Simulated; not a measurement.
Input (CCSD(T)/aug-cc-pV(D+d)Z): A basis named .json is the Basis Set Exchange file of that set.

Input:
```yaml
crystal:
  periodic: [false, false, false]
  atoms:
    - {symbol: S, position_ang: [-0.00000000, -0.00000000, -0.07935692]}
    - {symbol: H, position_ang: [0.00000000, 0.00000000, 1.26971067]}
basis:
  gaussian:
    orbitals: aug-cc-pV_D+d_Z.json
total_charge: -1
magnetization: {spin_polarized: false}
correlation: {method: ccsd_t, electrons: outside_noble_gas}
output: {forces: true}
```

Output:

```
Functional definition: HF
integrals: 0.01 GiB planned
398 factors; integrals over basis functions are off by at most 4.1e-4 eV
mean field: 0.07 GiB planned
mean field evaluation 1: about -10833.3345 eV, gradient 1.1e1 eV
mean field evaluation 2: about -10833.3354 eV, gradient 1.1e1 eV
mean field evaluation 4: about -10833.8124 eV, gradient 1.0e0 eV
mean field evaluation 8: about -10833.8209 eV, gradient 6.1e-4 eV
mean field evaluation 16: about -10833.8209 eV, gradient 1.1e-6 eV
mean field -10833.82088804 eV, -398.1355742078 hartree, gradient 1.1e-6 eV, S^2 0.000000; 0 other end points of the search recorded, 0 dependent functions left out
5 core orbitals not correlated
reference -10833.82088804 eV, -398.1355742078 hartree; 4, 4 occupied and 32, 32 virtual orbitals, 398 factors
densities: 0.07 GiB planned
second order -4.39572436 eV of doubles, -0.00000000 eV of singles
coupled cluster: 0.06 GiB planned
cycle   1  -4.74708531 eV  change   -3.5e-1 eV  update   5.0e-2
cycle   2  -4.86222040 eV  change   -1.2e-1 eV  update   1.6e-2
cycle   3  -4.88122037 eV  change   -1.9e-2 eV  update   6.0e-3
cycle   4  -4.88041867 eV  change    8.0e-4 eV  update   1.4e-3
cycle   5  -4.87982918 eV  change    5.9e-4 eV  update   4.1e-4
cycle   6  -4.87972377 eV  change    1.1e-4 eV  update   1.3e-4
cycle   7  -4.87972279 eV  change    9.8e-7 eV  update   3.8e-5
cycle   8  -4.87972993 eV  change   -7.1e-6 eV  update   1.1e-5
cycle   9  -4.87972759 eV  change    2.3e-6 eV  update   3.0e-6
perturbative correction -0.16752635 eV, -0.0061564798 hartree
the calculation of the forces begins
Total energy: -10838.86814198 eV, -398.3210573691 hartree
Atom 0 at    -0.000000    -0.000000    -0.079357 Å, force    -0.000000    -0.000000    -0.228227 eV/Å
Atom 1 at     0.000000     0.000000     1.269711 Å, force     0.000000    -0.000000     0.228227 eV/Å
Dipole moment:     0.000000     0.000000     0.117422 e Å
```
